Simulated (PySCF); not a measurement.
These compounds are isomers of formula C4H5F.

A. `C#CCCF`
B. `F[C@H]1[C@H]2C[C@@H]12`
C. SMILES C[C@@H]1C=C1F
D. 2-fluoro-1-methylenecyclopropane

Spectrum 1. 1H NMR (400 MHz, computed): δ 6.29 (m, 1H), 6.02 (m, 1H), 4.63 (m, 1H), 1.51 (m, 1H), 1.40 (m, 1H). 13C{1H} NMR (computed): δ 139.9 (C), 118.7 (CH2, d, J = 1.8 Hz), 67.0 (CH, d, J = 302.2 Hz), 14.3 (CH2, d, J = 13.0 Hz).

Spectrum 2. 1H NMR (400 MHz, computed): δ 5.32 (dd, J = 6.4, 2.6 Hz, 1H), 2.47 (dqd, J = 6.3, 5.3, 2.6 Hz, 1H), 1.25 (dd, J = 6.3, 5.3 Hz, 3H). 13C{1H} NMR (computed): δ 159.0 (C, d, J = 508.7 Hz), 81.1 (CH, d, J = 31.4 Hz), 29.9 (CH, d, J = 15.7 Hz), 24.4 (CH3, d, J = 3.6 Hz).

Spectrum 3. 1H NMR (400 MHz, computed): δ 5.09 (ddt, J = 83.2, 4.2, 2.5 Hz, 1H), 1.93 (d, J = 7.8 Hz, 1H), 1.90 (td, J = 2.8, 2.3 Hz, 2H), 1.63 (dt, J = 4.2, 3.1 Hz, 1H). 13C{1H} NMR (computed): δ 91.7 (CH, d, J = 327.2 Hz), 26.3 (CH2, d, J = 7.7 Hz), 13.0 (CH, d, J = 30.1 Hz).

Spectrum 4. 1H NMR (400 MHz, computed): δ 4.38 (dt, J = 53.3, 8.7 Hz, 2H), 2.54 (tdd, J = 8.7, 6.4, 4.2 Hz, 2H), 1.84 (t, J = 4.2 Hz, 1H). 13C{1H} NMR (computed): δ 82.1 (CH2, d, J = 241.8 Hz), 80.8 (C, d, J = 21.7 Hz), 76.9 (CH), 22.5 (CH2, d, J = 26.9 Hz).

PySCF 2.14.0 with density-fitted response routines calculation with PBE0-D3(BJ)/def2-SVP geometry, σ from GIAO-PBE0/pcSseg-1 and B3LYP/pcJ-1 coupling constants (spin–dipole term left out of most H,H and C,H couplings); no solvent model, non-relativistic, one conformer, one averaged value for each set of equivalent atoms.

Chemical shifts δ = σref − σ; 1H and 13C against TMS, all at this level. Multiplet labels drop J under 1 Hz and among equivalent protons, and merge close values. Unscaled 3J(H,H) run several per cent high. Vicinal couplings that depend on rotamer populations or ring flexing (ring, CH–CH, X–H and H–F types) are those of the one conformer. One-bond C–F couplings are unscaled and too large by tens of Hz. Shifts are as computed. Against solution values, carbons near 30 ppm lie about +2 ppm off and those near 130 ppm about +5 ppm. Of 1211 compounds with measured shifts, 218 miss one by over three times the rms of a fit or turn the order of signals round; such compounds aren't used in these exercises. Across acyclic CH2–CH2 and CH–CH2 bonds, 3J(H,H) assumes equally populated rotamers.

Task: Match each spectrum to its structure.

Result: 1–D, 2–C, 3–B, 4–A.

- Spectrum 1 (D): 4 13C signals; δC 139.9 is a fully substituted alkene carbon; δC 118.7 is a terminal =CH2 carbon.
- Spectrum 2 (C): 4 13C signals; δC 159.0 is a fully substituted alkene carbon; δC 29.9 is a three-membered-ring carbon.
- Spectrum 3 (B): 3 13C signals; δC 91.7 is a three-membered-ring carbon; δC 26.3 is a three-membered-ring carbon.
- Spectrum 4 (A): 4 13C signals; δC 82.1 is an sp3 CH2 bonded to F; δC 80.8 is an alkyne carbon.

Wall times with 10 atoms in the input: PBE0/pcSseg-1 NMR shielding (4 runs), 4.9 to 9.9 s each; B3LYP/pcJ-1 indirect spin-spin coupling (4 runs), 10 to 23 s each. They ran on one thread (processor not recorded). Each time covers all that its run computed.
